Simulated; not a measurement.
A geometry optimisation was started from the structure below. BH3, start shape: pyramidal, angles summing to 284°.

```xyz
4

B      0.0000     0.0000     0.4508
H      0.9618     0.0000    -0.1503
H     -0.4809     0.8330    -0.1503
H     -0.4809    -0.8330    -0.1503
```
Charge 0, spin multiplicity 1.

The numbers are results of frozen-core CCSD(T)/def2-TZVP, restricted as run, not measurements.

After 6 energy evaluations the energy has fallen by 2.88 eV and the intended bonds are there, in a shape that is trigonal planar. The end point (D3h): minimum.

Final geometry:
Distances (Å): B1–H2 1.193, B1–H3 1.193, B1–H4 1.193; angles (°): H2–B1–H3 120.0, H2–B1–H4 120.0, H3–B1–H4 120.0.

Bonds are judged by distance (1.2 times the sum of covalent radii, 1.32 for bridging hydrogen, 1.5 where pieces are held stiffly; atoms across a flat four-ring of two O, N, S or halogen bridges, and doubly bridged s-block atoms, are not joined).
